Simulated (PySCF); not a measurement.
# The electron affinity along the alkali metals

Calculated with PySCF 2.14 from differences of total energies of unrestricted determinants, without spin-orbit coupling. Values in eV. The last column holds reference values (measured affinities from photodetachment; the arrow runs from anion to atom). Unmarked ones compare directly (S terms, centres of terms, or small fine structure); those marked * lie between the lowest fine-structure levels and include a spin-orbit shift.

```json
{"element": "Li (aug-cc-pVDZ-DK, spin-free X2C)", "configurations": "[He] 2s2 → [He] 2s1", "UHF": "-0.137", "PBE": "0.512", "SCS-MP2 (valence)": "0.387", "CCSD (valence)": "0.592", "CCSDT (valence)": "0.592", "FCI (valence)": "0.592", "reference": "0.618"}
{"element": "Rb (aug-cc-pVDZ-X2C, spin-free X2C)", "configurations": "[Kr] 5s2 → [Kr] 5s1", "UHF": "-0.079", "PBE": "0.526", "SCS-MP2 (valence)": "0.315", "CCSD (valence)": "0.458", "CCSDT (valence)": "0.458", "FCI (valence)": "0.458", "reference": "0.486"}
{"element": "Cs (aug-cc-pVDZ-X2C, spin-free X2C)", "configurations": "[Xe] 6s2 → [Xe] 6s1", "UHF": "-0.068", "PBE": "0.514", "SCS-MP2 (valence)": "0.299", "CCSD (valence)": "0.436", "CCSDT (valence)": "0.436", "FCI (valence)": "0.436", "reference": "0.472"}
{"element": "Fr (aug-cc-pVDZ-X2C, spin-free X2C)", "configurations": "[Rn] 7s2 → [Rn] 7s1", "UHF": "-0.061", "PBE": "0.530", "SCS-MP2 (valence)": "0.293", "CCSD (valence)": "0.414", "CCSDT (valence)": "0.414", "FCI (valence)": "0.414", "reference": "n/a"}
```

Problem. Fill in the row of K (aug-cc-pVDZ-X2C, spin-free X2C) ([Ar] 4s2 → [Ar] 4s1).

Solution. UHF -0.091; PBE 0.526; SCS-MP2 (valence) 0.329; CCSD (valence) 0.480; CCSDT (valence) 0.480; FCI (valence) 0.480; reference 0.501 (eV).

The highest occupied level of the anion is positive for Li⁻ at PBE; K⁻ at PBE; Rb⁻ at PBE; Cs⁻ at PBE; Fr⁻ at PBE, so there the basis helps to hold the electron.

"Valence" correlates the outer s and p shells and, in groups 3 to 12 and the f block, the outer d or f shell, open or full, or the next shell where the ion has no valence electron left; the wider scheme adds the next inner shell.
